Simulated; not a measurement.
Pulling on the C1–H2 bond in CH (multiplicity 2 held). Energies count from the point at 1.124 Å.


Unrestricted levels (U-) break spin symmetry where that is lower. Active spaces are followed from rest. Full CI gives the lowest state of the spin. Levels need not reach the same state.

Cores are frozen in the correlated methods.

The values were computed with Gaussian orbitals. Values without a source in brackets are computed.

Energies in kcal/mol.

| R (Å) | U-HF/cc-pVDZ | U-MP2/cc-pVDZ | SC-NEVPT2 on CASSCF(5,5)/cc-pVDZ | FIC-MRCISD+Q on CASSCF(5,5)/cc-pVDZ | FCI/cc-pVDZ |
|---|---|---|---|---|---|
| 0.899 | 26.7 | 29.7 | 31.8 | 31.3 | 31.4 |
| 1.011 | 4.7 | 6.2 | 7.3 | 7.0 | 7.0 |
| 1.124 | 0.0 | 0.0 | 0.0 | 0.0 | 0.0 |
| 1.236 | 4.5 | 3.0 | 1.8 | 2.1 | 2.1 |
| 1.348 | 13.6 | 10.7 | 8.2 | 8.8 | 8.7 |
| 1.517 | 30.2 | 26.4 | 20.9 | 21.9 | 21.8 |
| 1.685 | 43.5 | 44.8 | 34.0 | 35.1 | 35.1 |
| 1.966 | 52.6 | 61.0 | 51.8 | 53.1 | 53.3 |
| 2.247 | 55.3 | 66.5 | 63.0 | 64.5 | 64.8 |
| 2.584 | 56.1 | 68.5 | 69.5 | 71.0 | 71.5 |
| 3.034 | 56.3 | 69.2 | 72.3 | 73.9 | 74.4 |
| 3.595 | 56.4 | 69.4 | 73.2 | 74.7 | 75.3 |
| 4.494 | 56.4 | 69.5 | 73.3 | 75.0 | 75.6 |

Doubts at one or more of the structures used: a spin-contaminated determinant (U-HF/cc-pVDZ, U-MP2/cc-pVDZ).
